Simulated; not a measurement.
fcc Rh, treated with BLYP (plane waves, PAW).

Output (set-up and result lines):

```
Crystal: 1 atoms, lattice volume = 15.699 Å³
Basis set: ecut = 520 eV, 411 PW (Γ), exchange–correlation on 48×48×48 points (8 copies of the dense FFT grid, shifted against one another)
Bands: 13, of which v1, the nominal top of the filled ones, is band 9 counted from 1 (8 counted from 0)
Symmetry: 48 space group operations
Space group: Fm-3m (ITA 225), of the structure as read, at distance tolerance 2.5e-5 Å
k-points: 413 of 13824
Functional: x = b88, c = lyp
SCF iter   1: F=—  HF=-6417.093431 eV  |F-HF|=—  |Δ(HF+E_count)|=         —  Δρ=1.46e-2  dr2=3.37e-2
SCF iter   2: F=—  HF=-6417.086369 eV  |F-HF|=—  |Δ(HF+E_count)|=   7.06e-3  Δρ=5.60e-3  dr2=4.35e-3
  ...
SCF iter   6: F=—  HF=-6417.086911 eV  |F-HF|=—  |Δ(HF+E_count)|=   1.50e-8  Δρ=2.52e-6  dr2=9.21e-10
SCF iter   7: F=-6417.086911 eV  HF=-6417.086911 eV  |F-HF|=1.82e-12  |Δ(HF+E_count)|=  1.04e-10  Δρ=9.66e-8  dr2=3.76e-13
SCF 1 converged in 7 iterations: F = -6417.086911 eV  dr2 = 3.76e-13
SCF converged after 7 iterations
Free energy (F): -6417.086911 eV
Internal energy: -6417.073229 eV  (E = F + TS)
E sigma→0 (E₀):  -6417.080070 eV
Fermi energy:    19.307116 eV
--- Stress (GPa, compression-positive) ---
      -10.596114      -0.000000       0.000000
       -0.000000     -10.596114      -0.000000
        0.000000      -0.000000     -10.596114
  P = ⅓ Tr σ = -10.5961 GPa (-105.961 kbar)
```

**Question.** Write an input file that could have produced this run (the log leaves some choices open).

**Answer.** This is not unique; one that fits is 
Input:
```yaml
crystal:
  lattice:
    - [0.0, 1.987358663, 1.987358663]
    - [1.987358663, 0.0, 1.987358663]
    - [1.987358663, 1.987358663, 0.0]
  atoms:
    - { symbol: Rh, position: [0.0, 0.0, 0.0] }
basis:
  ecutwfc: 520
  ecutrho_ratio: 4
  xc_grid: 2
kpoints:
  mp_grid: { grid: [24, 24, 24] }
hamiltonian:
  xc: blyp
  dispersion: none
  pseudopotentials: { kind: paw }
scf:
  occupations: { method: fermi_dirac, width: 0.05 }
  convergence: { dr2_threshold: 0.0000000001 }
output:
  forces: false
  stress: true
  eigenvalues: true
```

The cell is one volume of an energy–volume scan, off the minimum.

The PAW file was made under PBE; its frozen core and local potential were regenerated for BLYP in this run.

Note: the cell is over a tenth larger than the published one, at least partly because this point of the scan is stretched, as its negative pressure shows.
